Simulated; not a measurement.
System: C₂BCl₂ (charge 0, doublet). It need not be the lowest isomer of its formula. SMILES: ClB(C#[C])Cl
Geometry: optimised at B3LYP-D3(BJ)/def2-TZVP.
Unstable Hartree-Fock reference: [C]#CB(Cl)Cl. Markedly spin-contaminated UHF reference, which strains HF, MP2 and, less, CCSD(T): [C]#CB(Cl)Cl.

Wanted: enthalpy of formation at 298 K (from the atomisation energy, B3LYP-D3(BJ)/def2-TZVP harmonic zero-point and thermal terms from the program, and the atoms' enthalpies of formation in the G2/97 table, which holds older values for B and Si; no spin-orbit terms, and no core term in the frozen-core levels), in eV. Correlated levels leave the core frozen unless marked. UHF or UKS for open shells. No spin-orbit coupling. Non-relativistic.

| level | program | enthalpy of formation at 298 K (eV) |
|---|---|---|
| SVWN5/def2-TZVPD | unnamed code | -1.05 |
| BLYP-D3(BJ)/def2-TZVPD | unnamed code + dftd3 | 2.70 |
| B97M-V/def2-TZVPD | unnamed code | 2.44 |
| B3LYP-D4/def2-TZVPD | unnamed code + dftd4 | 3.01 |
| PBE0-D4/def2-TZVPD | unnamed code + dftd4 | 2.40 |
| LC-wPBE-D4/def2-TZVPD | unnamed code + dftd4 | 2.86 |
| B2GP-PLYP-D4/def2-TZVPD | unnamed code + dftd4 | 3.26 |
| CCSD(T)/6-31G | unnamed code | 6.50 |
| CCSD(T) with core electrons (1s frozen past Ne)/cc-pwCVTZ | unnamed code | 3.53 |
